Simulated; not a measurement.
Relaxed structures of C₃H₅N, singlet (PBE0-D4/def2-TZVP; forces vanish, vibrations not checked; lower isomers may exist, and structures with a doubtful reference or unclear bonds are left out; Å). Program: an electronic-structure code. Basis: def2-TZVPP. Cores are frozen in the correlated methods.

Q: Rank them by CCSD(T) energy, lowest first, and give each one's height above the lowest. Links in brackets join atoms within 1.22 times the sum of their covalent radii (1.1 for two metals). (Judge from chemistry; the value comes from the calculation.)
A.
C₃H₅N (NC1=CC1)
```
9
angstrom
N -0.2162 1.0673 -0.7765
C -0.1157 0.0550 0.1127
C -0.0864 -1.4227 0.1875
C 0.1138 -0.4195 1.2957
H -0.7055 0.8681 -1.6319
H -0.3708 1.9913 -0.4078
H 0.7704 -1.9649 -0.2243
H -1.0233 -1.9835 0.1173
H 0.3494 -0.2888 2.3352
```
B.
C₃H₅N (NC1C=C1)
```
9
angstrom
N -0.1890 1.2613 -0.6579
C 0.4748 0.0536 -0.2393
C -0.2509 -1.1666 0.2301
C 0.3143 -0.4415 1.1453
H -0.2911 1.2890 -1.6653
H -1.1154 1.3157 -0.2517
H 1.4394 -0.0472 -0.7377
H -0.8741 -2.0122 -0.0158
H 0.4920 -0.2521 2.1924
```
C.
C₃H₅N ([CH2][CH]1[CH][NH]1)
```
9
angstrom
N 0.5742 -0.5346 1.0841
C 0.6401 -0.0397 -0.3355
C -0.0310 -1.3073 0.1705
C -0.3105 0.9260 -0.6247
H -0.2279 1.5773 -1.4856
H -1.2181 0.9670 -0.0361
H 1.6092 -0.0944 -0.8106
H -1.1070 -1.5107 0.1996
H 0.0135 0.0100 1.7532
```

A: Computed: A (0.0 kJ/mol), B (19.7 kJ/mol), C (159.6 kJ/mol). Heights count from the lowest.

T1 diagnostic: at most 0.020. The restricted Hartree–Fock reference is unstable towards an unrestricted one at one or more of these structures. A large double-excitation amplitude points to some diradical character; no triplet was computed.

For scale, one of the runs: CCSD(T)/def2-TZVPP, 194 basis functions, launched by `dft run in.yaml --threads 2 --pin off --events-out ev --progress --plain --max-ram 4352MiB`. The run took 52 s on 2 CPU threads of an Arm Neoverse V2 (shared host), with 2.4 GiB of host memory at its peak.
